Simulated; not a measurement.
Input for the program: R-CCSD(T)/aug-cc-pVTZ on CH2O (SMILES C=O).

Input:
```yaml
crystal:
  periodic: [false, false, false]
  atoms:
    - {symbol: C, position_ang: [0.49125447, -0.57724568, 0.39054414]}
    - {symbol: O, position_ang: [0.43459162, 0.47642369, 0.96143741]}
    - {symbol: H, position_ang: [0.72649524, -0.64477595, -0.68852333]}
    - {symbol: H, position_ang: [0.31122916, -1.53524066, 0.91435498]}
basis:
  gaussian:
    orbitals: aug-cc-pVTZ
magnetization: {spin_polarized: false}
correlation: {method: ccsd_t, electrons: outside_noble_gas}
scf: {lower_state_search: off}
```

Output:

```
WARN dft: RAYON_NUM_THREADS=1 ignored (pool sized by the plan → 1); use --threads N
Functional definition: HF
these checks for a lower state are left out or cut short: stability, starts, cluster_reference, orbital_swaps, neighbouring_geometries, increment
integrals: 0.28 GiB planned
805 factors; integrals over basis functions are off by at most 1.1e-3 eV
mean field: 0.23 GiB planned
mean field evaluation 1: about -3097.7647 eV, gradient 3.2e1 eV
mean field evaluation 2: about -3097.7649 eV, gradient 3.2e1 eV
mean field evaluation 4: about -3099.7370 eV, gradient 2.3e0 eV
mean field evaluation 8: about -3099.7636 eV, gradient 1.4e-1 eV
mean field -3099.76366852 eV, -113.9142137229 hartree, gradient 1.2e-6 eV, S^2 0.000000; 0 other end points of the search recorded, 0 dependent functions left out
2 core orbitals not correlated
reference -3099.76366852 eV, -113.9142137229 hartree; 6, 6 occupied and 130, 130 virtual orbitals, 805 factors
second order -10.93669901 eV of doubles, -0.00000000 eV of singles
coupled cluster: 0.73 GiB planned
cycle   1  -10.80357149 eV  change    1.3e-1 eV  update   8.2e-2
cycle   2  -11.11295691 eV  change   -3.1e-1 eV  update   2.7e-2
cycle   3  -11.19895134 eV  change   -8.6e-2 eV  update   1.4e-2
cycle   4  -11.18802280 eV  change    1.1e-2 eV  update   3.4e-3
cycle   5  -11.18832416 eV  change   -3.0e-4 eV  update   1.5e-3
cycle   6  -11.18914041 eV  change   -8.2e-4 eV  update   4.8e-4
cycle   7  -11.18897986 eV  change    1.6e-4 eV  update   1.8e-4
cycle   8  -11.18892809 eV  change    5.2e-5 eV  update   5.6e-5
cycle   9  -11.18894351 eV  change   -1.5e-5 eV  update   2.0e-5
cycle  10  -11.18894311 eV  change    4.0e-7 eV  update   5.5e-6
perturbative correction -0.47142714 eV, -0.0173246279 hartree
Total energy: -3111.42403878 eV, -114.3427244260 hartree
Checks for a lower state left out: stability, starts, cluster_reference, orbital_swaps, neighbouring_geometries, increment
```

Self-consistency was reached.

Cost: about 9 core-seconds (a rough figure).
